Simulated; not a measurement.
Input (PBE0/STO-3G):

Input:
```yaml
crystal:
  periodic: [false, false, false]
  atoms:
    - {symbol: C, position_ang: [1.18117604, -0.36779598, 0.01854416]}
    - {symbol: C, position_ang: [-0.00115998, 0.51798809, -0.05691682]}
    - {symbol: O, position_ang: [-1.20555268, -0.12470547, 0.10015001]}
    - {symbol: H, position_ang: [-1.92525557, 0.50464161, -0.01377086]}
    - {symbol: H, position_ang: [-0.00116302, 1.40815434, -0.67836497]}
    - {symbol: H, position_ang: [2.09806429, 0.22204659, -0.00681776]}
    - {symbol: H, position_ang: [1.17235960, -0.95240933, 0.94267001]}
    - {symbol: H, position_ang: [1.22031985, -1.08594199, -0.81468055]}
basis:
  gaussian:
    orbitals: STO-3G
hamiltonian:
  xc: {name: PBE0}
magnetization: {spin_polarized: true, initial_magnetization: 1}
```

Output:

```
WARN dft: RAYON_NUM_THREADS=4 ignored (pool sized by the plan → 4); use --threads N
Functional definition: PBE0
integrals: 0.01 GiB planned
279 factors; integrals over basis functions are off by at most 3.3e-5 eV
mean field: 0.09 GiB planned
mean field evaluation 1: about -4141.5493 eV, gradient 6.1e0 eV
mean field evaluation 2: about -4141.7771 eV, gradient 3.8e0 eV
mean field evaluation 4: about -4141.8651 eV, gradient 2.5e-1 eV
mean field evaluation 8: about -4141.8466 eV, gradient 8.0e-3 eV
mean field -4141.84660544 eV, -152.2100553056 hartree, gradient 5.0e-5 eV, S^2 0.752391; 0 other end points of the search recorded, 0 dependent functions left out
reference -4141.84662044 eV, -152.2100558567 hartree; 13, 12 occupied and 7, 8 virtual orbitals, 279 factors
Total energy: -4141.84662044 eV, -152.2100558567 hartree
```
